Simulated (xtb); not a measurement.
# GFN1-xTB run of AlNH3 (SMILES [NH2][AlH])

Aim: the vertical doublet–quartet gap of AlNH3 at GFN1-xTB, from 2 runs. 

Program for the calculation: xtb 6.7.1.

3 further runs of the same task are left out: 3 set aside as unsound or not needed.

## (1) Starting point

AlNH3: 5 atoms, total charge 0, spin state doublet. SMILES: `[NH2][AlH]`. The shape is that of a PBE0-D4/def2-TZVP optimisation. This is one conformer, not always the lowest.

Bond lengths: N1–Al2 1.774 Å, N1–H3 1.007 Å, N1–H4 1.009 Å, Al2–H5 1.604 Å. Angles: N1–Al2–H5 115.7°, Al2–N1–H3 125.4°, Al2–N1–H4 124.3°, H3–N1–H4 110.2°.

## (2) Energy and forces at GFN1-xTB

Input file struc.xyz:

```xyz
5

N     -0.116600    -0.660800     0.175100
Al     0.836600     0.833900     0.120800
H      0.148500    -1.505300     0.655500
H     -1.010300    -0.782800    -0.277400
H      0.191800     2.041400    -0.715400
```

Run with:

```sh
$ xtb struc.xyz --json --gfn 1 --grad -u 1 > out.txt 2> xtb.err
```

Standard output:

```text
* xtb version 6.7.1
[...]
          :  # basis functions                  20          :
[...]
          :  # electrons                        11          :
[...]
          :  Hamiltonian                  GFN1-xTB          :
[...]
          :  net charge                          0          :
          :  unpaired electrons                  1          :
[...]
   *** convergence criteria satisfied after 8 iterations ***
[...]
         ::                     SUMMARY                     ::
         :::::::::::::::::::::::::::::::::::::::::::::::::::::
         :: total energy              -6.052093476996 Eh    ::
         :: gradient norm              0.043756445973 Eh/a0 ::
         :: HOMO-LUMO gap              6.076593565039 eV    ::
         ::.................................................::
         :: SCC energy                -6.103423169856 Eh    ::
         :: -> electrostatic           0.028057631557 Eh    ::
         :: repulsion energy           0.052181137775 Eh    ::
         :: dispersion energy         -0.000851444915 Eh    ::
         :: halogen bond corr.         0.000000000000 Eh    ::
         :: add. restraining           0.000000000000 Eh    ::
         :: total charge              -0.000000000000 e     ::
         :::::::::::::::::::::::::::::::::::::::::::::::::::::
[...]
         6        1.0000           -0.3284215              -8.9368 (HOMO)
         7                         -0.1051108              -2.8602 (LUMO)
[...]
     #   Z sym  total        # sym  WBO       # sym  WBO       # sym  WBO
 ---------------------------------------------------------------------------
     1   7 N    3.038 --     2 Al   1.168     3 H    0.916     4 H    0.890
     2  13 Al   2.107 --     1 N    1.168     5 H    0.858
     3   1 H    0.961 --     1 N    0.916
     4   1 H    0.951 --     1 N    0.890
     5   1 H    0.938 --     2 Al   0.858
 ---------------------------------------------------------------------------
[...]
          | TOTAL ENERGY               -6.052093476996 Eh   |
          | GRADIENT NORM               0.043756445973 Eh/α |
          | HOMO-LUMO GAP               6.076593565039 eV   |
           -------------------------------------------------
[...]
```

Standard error:

```text
normal termination of xtb
```

It took 0.026 s on 1 thread of Intel Xeon Platinum 8375C at 2.90GHz (Ice Lake), shared host.

## (3) The quartet: a single-point energy at GFN1-xTB

Input file geo.gen:

```
5 C
 N Al H
   1  1     -0.11660000     -0.66080000      0.17510000
   2  2      0.83660000      0.83390000      0.12080000
   3  3      0.14850000     -1.50530000      0.65550000
   4  3     -1.01030000     -0.78280000     -0.27740000
   5  3      0.19180000      2.04140000     -0.71540000
```

Run with:

```sh
$ xtb geo.gen --uhf 3 --scc -v --pop --gfn 1 > geo.out 2> xtb.err
```

Standard output:

```text
* xtb version 6.7.1
[...]
          :  # basis functions                  20          :
[...]
          :  # electrons                        11          :
[...]
          :  Hamiltonian                  GFN1-xTB          :
[...]
          :  net charge                          0          :
          :  unpaired electrons                  3          :
[...]
   *** convergence criteria satisfied after 20 iterations ***
[...]
         ::                     SUMMARY                     ::
         :::::::::::::::::::::::::::::::::::::::::::::::::::::
         :: total energy              -5.739414953497 Eh    ::
         :: gradient norm              0.080200378336 Eh/a0 ::
         :: HOMO-LUMO gap              0.022785303897 eV    ::
         ::.................................................::
         :: HOMO orbital eigv.        -3.040075429921 eV    ::
         :: LUMO orbital eigv.        -3.017290126024 eV    ::
         ::.................................................::
         :: SCC energy                -5.790744646357 Eh    ::
         :: -> electrostatic           0.003470526139 Eh    ::
         :: repulsion energy           0.052181137775 Eh    ::
         :: dispersion energy         -0.000851444915 Eh    ::
         :: halogen bond corr.         0.000000000000 Eh    ::
         :: add. restraining           0.000000000000 Eh    ::
         :: total charge              -0.000000000294 e     ::
         ::.................................................::
[...]
         7        0.6082           -0.1117207              -3.0401 (HOMO)
         8        0.3913           -0.1108834              -3.0173 (LUMO)
[...]
     #   Z sym  total        # sym  WBO       # sym  WBO       # sym  WBO
 ---------------------------------------------------------------------------
     1   7 N    2.498 --     3 H    0.870     4 H    0.853     2 Al   0.737
     2  13 Al   1.719 --     5 H    0.880     1 N    0.737
     3   1 H    1.079 --     1 N    0.870     4 H    0.154
     4   1 H    1.068 --     1 N    0.853     3 H    0.154
     5   1 H    0.930 --     2 Al   0.880
 ---------------------------------------------------------------------------
[...]
          | TOTAL ENERGY               -5.739414953497 Eh   |
          | GRADIENT NORM               0.080200378336 Eh/α |
          | HOMO-LUMO GAP               0.022785303897 eV   |
           -------------------------------------------------
[...]
```

Standard error:

```text
normal termination of xtb
```

Wall time 0.025 s (1 thread of Intel Xeon Platinum 8375C at 2.90GHz (Ice Lake), shared host).

## (4) Outcome

Level: GFN1-xTB.

| quantity | value |
| --- | --- |
| doublet: total energy | -6.05209 Eh |
| doublet: dipole moment | 1.75 D |
| doublet: HOMO energy (partly filled) | -8.94 eV |
| doublet: LUMO energy | -2.86 eV |
| doublet: dispersion energy | -2.24 kJ/mol |
| doublet: largest force on an atom | 1.728 eV/Å |
| quartet: total energy | -5.73941 Eh |
| quartet: dipole moment | 2.63 D |
| quartet: HOMO energy (partly filled) | -3.04 eV |
| quartet: LUMO energy | -3.02 eV |
| quartet: dispersion energy | -2.24 kJ/mol |
| vertical energy of the quartet above the doublet | 8.508 eV |

What this shows: The method runs without spin polarisation, so open shells lack the exchange term that lowers high spin: such gaps come out too high and can have the wrong sign. The largest force (doublet) is 1.73 eV/Å: the shape isn't a stationary point for this species at this level. At this shape the quartet lies 8.51 eV (196 kcal/mol) above the doublet. Mulliken charges (doublet) run from -0.59 on N1 to +0.32 on Al2. Mulliken charges (quartet) run from -0.14 on N1 to +0.20 on Al2.
